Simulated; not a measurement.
Which YAML input does this script hand to the engine? (Python API)

`run_cas.py`:
```python
"""Static correlation in BFH3(-): natural occupations of an active space."""

from dataclasses import dataclass

import dft as az
from ase import Atoms


@dataclass(frozen=True)
class RunConfig:
    basis: str = "cc-pVDZ"
    charge: int = -1


cfg = RunConfig()

atoms = Atoms(["B", "F", "H", "H", "H"], positions=[
    (-0.0516, 0.0099, 0.0018),
    (1.3753, -0.2644, -0.0483),
    (-0.3872, 0.1616, 1.1346),
    (-0.2877, 0.9992, -0.6181),
    (-0.6488, -0.9063, -0.4699),
])
mol = az.Crystal.molecule_from_ase(atoms)

model = (
    mol.calculation()
    .basis(gaussian=cfg.basis)
    .charge(cfg.charge)
    .correlation(active_electrons=4, active_orbitals=4)
)
for method in [None]:
    rep = (model if method is None else model.correlation(method)).run(threads=1).report
    space = rep["configurations"]
    state = space["states"][0]
    print(method or "casscf", f"total {rep['free_energy_ev'] / 27.211386246:.6f} Ha, active-space state {state['energy']['hartree']:.6f} Ha, mean field {rep['reference_energy_ev'] / 27.211386246:.6f} Ha")
    print("  determinants", state["n_determinants"], " natural occupations", [round(n, 3) for n in space["natural_occupations"]])
```

`python run_cas.py` gives:
```text
casscf total -125.939461 Ha, active-space state -125.939461 Ha, mean field -125.891029 Ha
  determinants 36  natural occupations [1.987, 1.982, 0.018, 0.013]
```

`input.yaml`:
```yaml
crystal:
  periodic: [false, false, false]
  atoms:
    - { symbol: B, position_ang: [-0.0516, 0.0099, 0.0018] }
    - { symbol: F, position_ang: [1.3753, -0.2644, -0.0483] }
    - { symbol: H, position_ang: [-0.3872, 0.1616, 1.1346] }
    - { symbol: H, position_ang: [-0.2877, 0.9992, -0.6181] }
    - { symbol: H, position_ang: [-0.6488, -0.9063, -0.4699] }
basis:
  gaussian:
    orbitals: cc-pVDZ
total_charge: -1.0
correlation:
  active_space:
    window:
      electrons: 4
      orbitals: 4
```

Total energies depend on the basis set; only differences at equal settings carry meaning. The geometry is a force-field or estimated start, not a minimum of this method, and the basis set is short of its limit. The active space starts as a window about the frontier orbitals and is then optimised, not chosen by chemistry. Anions want diffuse functions, which this basis lacks. 

Of two timed runs behind this (inputs of 5 atoms), the shorter needed 1.8 s of wall time and the longer 2.2 s, on one thread of Arm Neoverse V2. The hosts were shared with other jobs. The program was a development build.
